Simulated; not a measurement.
The input, for the program:

```yaml
crystal:
  periodic: [false, false, false]
  atoms:
    - {symbol: C, position_ang: [0.000000, -1.134324, -0.058627]}
    - {symbol: Si, position_ang: [0.000000, 0.227422, 1.155842]}
    - {symbol: Si, position_ang: [0.000000, 0.257669, -1.130771]}
basis:
  gaussian: {orbitals: cc-pVDZ}
total_charge: 1
magnetization: {spin_polarized: true, initial_magnetization: 1}
correlation: {method: ccsdt_q, electrons: outside_noble_gas}
```

```sh
$ dft run in.yaml --threads 1 --pin off --events-out ev --progress --plain --max-ram 2393MiB
```

Log:

```
972 factors; integrals over basis functions are off by at most 1.6e-7 eV
mean field evaluation 1: about -16734.1464 eV, gradient 3.6e1 eV
mean field evaluation 2: about -16734.2476 eV, gradient 3.6e1 eV
mean field evaluation 4: about -16742.0278 eV, gradient 3.7e0 eV
mean field evaluation 8: about -16742.2952 eV, gradient 7.5e-1 eV
mean field evaluation 16: about -16743.0213 eV, gradient 6.9e-3 eV
mean field evaluation 32: about -16742.4821 eV, gradient 3.1e-1 eV
mean field evaluation 64: about -16743.0213 eV, gradient 1.9e-3 eV
mean field evaluation 96: about -16742.1779 eV, gradient 1.8e-1 eV
mean field evaluation 128: about -16742.1776 eV, gradient 1.8e-1 eV
mean field evaluation 160: about -16742.4955 eV, gradient 6.7e-1 eV
...
cycle  24  -8.10302032 eV  change   -2.8e-5 eV  update   3.0e-5
cycle  25  -8.10306011 eV  change   -4.0e-5 eV  update   2.0e-5
cycle  26  -8.10305589 eV  change    4.2e-6 eV  update   1.3e-5
cycle  27  -8.10304566 eV  change    1.0e-5 eV  update   9.4e-6
cycle  28  -8.10303451 eV  change    1.1e-5 eV  update   6.7e-6
cycle  29  -8.10302196 eV  change    1.3e-5 eV  update   4.3e-6
cycle  30  -8.10301021 eV  change    1.2e-5 eV  update   3.2e-6
cycle  31  -8.10300725 eV  change    3.0e-6 eV  update   1.9e-6
cycle  32  -8.10300257 eV  change    4.7e-6 eV  update   1.2e-6
cycle  33  -8.10300151 eV  change    1.1e-6 eV  update   8.0e-7
perturbative correction -0.09580930 eV, -0.0035209270 hartree
Total energy: -16751.22006965 eV, -615.5959831750 hartree
```

Ran on 1 thread of Arm Neoverse V1, shared host: 85 s wall, 0.4 GiB peak host memory.
